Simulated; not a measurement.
Potential energy surface of H2Si, triplet (an excited state: the ground state is a singlet): symmetric bend, bond length relaxed. Scanned: H-Si-H angle. Other coordinates (Si-H bond length) were minimised at PBE0/def2-TZVP.

- UKS-PBE/cc-pVDZ = unrestricted PBE/cc-pVDZ
- UKS-PBE0/cc-pVDZ = unrestricted PBE0/cc-pVDZ run with an electronic-structure code
- FCI/cc-pVDZ = full CI/cc-pVDZ, frozen core run with an electronic-structure code

Energies relative to the lowest point of each profile, in kJ/mol; the last columns give the error against full CI:

| a / ° | UKS-PBE/cc-pVDZ | UKS-PBE0/cc-pVDZ | FCI/cc-pVDZ | UKS-PBE/cc-pVDZ − FCI/cc-pVDZ | UKS-PBE0/cc-pVDZ − FCI/cc-pVDZ |
|---|---|---|---|---|---|
| 171.64 | 76.0 | 82.8 | 92.2 | -16.3 | -9.4 |
| 165.82 | 66.8 | 72.4 | 79.2 | -12.4 | -6.9 |
| 156.48 | 47.6 | 51.1 | 54.9 | -7.3 | -3.8 |
| 146.01 | 26.4 | 28.2 | 30.0 | -3.6 | -1.8 |
| 141.26 | 18.2 | 19.4 | 20.7 | -2.5 | -1.3 |
| 131.41 | 5.6 | 6.0 | 6.5 | -0.9 | -0.5 |
| 122.26 | 0.0 | 0.0 | 0.0 | 0.0 | 0.0 |
| 114.59 | 0.5 | 0.4 | 0.1 | 0.3 | 0.3 |
| 109.95 | 3.3 | 3.3 | 2.9 | 0.4 | 0.4 |
| 102 | 12.7 | 13.2 | 12.6 | 0.2 | 0.6 |
| 91.97 | 34.0 | 35.4 | 34.8 | -0.8 | 0.6 |
| 85.04 | 55.5 | 57.8 | 57.3 | -1.9 | 0.4 |
| 75.11 | 96.9 | 101.0 | 100.7 | -3.9 | 0.2 |
| 66.93 | 141.4 | 147.3 | 146.9 | -5.5 | 0.4 |

UKS-PBE/cc-pVDZ is furthest from FCI/cc-pVDZ at 171.64 (-16.3 kJ/mol, below); its mean absolute error over the points is 4.0 kJ/mol.

UKS-PBE0/cc-pVDZ is furthest from FCI/cc-pVDZ at 171.64 (-9.4 kJ/mol, below); its mean absolute error over the points is 1.9 kJ/mol.

The scan ran from 180.0 to 60.0; beyond the range shown the relaxed coordinates jump or full CI changes its symmetry label.
